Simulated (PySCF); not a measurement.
C5H2O.
Cartesian coordinates in Å at the PBE0-D3(BJ)/def2-SVP level; atoms count from 1:
```xyz
8
C5H2O angstrom
C      2.8171    0.7410    0.3535
C      1.6493    0.4341    0.2043
C      0.3367    0.0899    0.0357
C     -0.8350   -0.2179   -0.1208
C     -2.2250   -0.5927   -0.2567
O     -2.8751   -0.4232   -1.2566
H      3.8492    1.0118    0.4856
H     -2.6616   -1.0619    0.6581
```

Computed with EOM-IP-CCSD/aug-cc-pVDZ in PySCF, restricted Hartree–Fock reference, 6 core orbitals frozen, non-relativistic, gas phase, PBE0-D3(BJ)/def2-SVP geometry.

Hartree–Fock orbital energies give these Koopmans values (eV): HOMO 10.47, HOMO-1 10.47, HOMO-2 12.74, HOMO-3 13.62, HOMO-4 13.87, HOMO-5 15.60, HOMO-6 18.38, HOMO-7 19.73.

Task: What vertical ionisation energies does EOM-IP-CCSD give?

Result: 
| leading hole (HF orbital) | Koopmans (eV) | EOM-IP-CCSD (eV) | change (eV) | one-hole share |
| --- | --- | --- | --- | --- |
| HOMO | 10.47 | 10.44 | -0.03 | 0.96 |
| HOMO-1 | 10.47 | 10.47 | 0.00 | 0.96 |
| HOMO-2 | 12.74 | 10.64 | -2.10 | 0.94 |
| HOMO-3 | 13.62 | 13.01 | -0.61 | 0.93 |
| HOMO-4 | 13.87 | 13.12 | -0.75 | 0.93 |
| HOMO-5 | 15.60 | 14.65 | -0.95 | 0.90 |
| HOMO-6 | 18.38 | 15.95 | -2.43 | 0.92 |
| HOMO-7 | 19.73 | 17.48 | -2.25 | 0.91 |

Task: Does the order of the lines follow the orbital energies?

Result: Yes, no two lines change places. The corrections run from -2.43 to 0.00 eV, with a mean of -1.14 eV over the 8 lines; no line lies above its Koopmans value.

Task: At what kinetic energies would He I light (21.22 eV) eject these electrons?

Result: 10.78 eV (HOMO), 10.75 eV (HOMO-1), 10.58 eV (HOMO-2), 8.21 eV (HOMO-3), 8.10 eV (HOMO-4), 6.57 eV (HOMO-5), 5.27 eV (HOMO-6), 3.74 eV (HOMO-7).

Lines less than 0.15 eV apart could change places at a higher level. One root was sought for each valence orbital with −ε under 21 eV, eight at most, so deeper holes and satellites are missing; no vibrational structure.

Cost: the PySCF run behind this (8 atoms in its input) took 6.2 min (wall time) on one thread of Arm Neoverse V2, with a peak memory of 2.9 GiB. The host was shared with other jobs.
